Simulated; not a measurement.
Input file for the program: R-wB97M-V/def2-TZVPPD on CH4O (SMILES CO) with ghost functions. Files ending in .json are basis or fitting sets from the Basis Set Exchange.

Input:
```yaml
crystal:
  periodic: [false, false, false]
  atoms:
    - {symbol: C, position_ang: [0.03100115, -0.71341523, 4.01091366]}
    - {symbol: O, position_ang: [-0.47167479, 0.49099618, 3.45681488]}
    - {symbol: H, position_ang: [-0.11684614, -1.57076571, 3.34352628]}
    - {symbol: H, position_ang: [-0.52282278, -0.89894889, 4.93063914]}
    - {symbol: H, position_ang: [1.09642959, -0.64284776, 4.25962398]}
    - {symbol: H, position_ang: [-0.01587809, 0.65618760, 2.62401762]}
basis:
  gaussian:
    orbitals: def2-TZVPPD.json
    ghost_atoms:
      - {symbol: C, position_ang: [0.68015228, 0.49605873, 0.41921731]}
      - {symbol: O, position_ang: [0.85019996, 0.37850107, -0.68467860]}
hamiltonian:
  xc: {name: wB97M-V}
scf: {lower_state_search: off}
```

The log:

```
WARN dft: RAYON_NUM_THREADS=1 ignored (pool sized by the plan → 1); use --threads N
Functional definition: wB97M-V
these checks for a lower state are left out or cut short: stability, starts, cluster_reference, orbital_swaps, neighbouring_geometries, increment
integrals: 0.13 GiB planned
932 factors; their error is unknown
integrals: 0.17 GiB planned
300 factors; integrals over basis functions are off by at most 5.3e-5 eV
mean field: 1.20 GiB planned
mean field evaluation 1: about -3145.9521 eV, gradient 4.1e1 eV
mean field evaluation 2: about -3146.1066 eV, gradient 4.2e1 eV
mean field evaluation 4: about -3148.8975 eV, gradient 1.3e0 eV
mean field evaluation 8: about -3148.8937 eV, gradient 4.7e-1 eV
mean field evaluation 16: about -3148.8939 eV, gradient 8.0e-6 eV
mean field -3148.89392688 eV, -115.7197174159 hartree, gradient 8.0e-6 eV, S^2 0.000000; 0 other end points of the search recorded, 0 dependent functions left out
reference -3148.89397441 eV, -115.7197191626 hartree; 9, 9 occupied and 213, 213 virtual orbitals, 932 factors
Total energy: -3148.89397441 eV, -115.7197191626 hartree
Checks for a lower state left out: stability, starts, cluster_reference, orbital_swaps, neighbouring_geometries, increment
```

Self-consistency was reached.

Cost: around 4 core-seconds (rough).
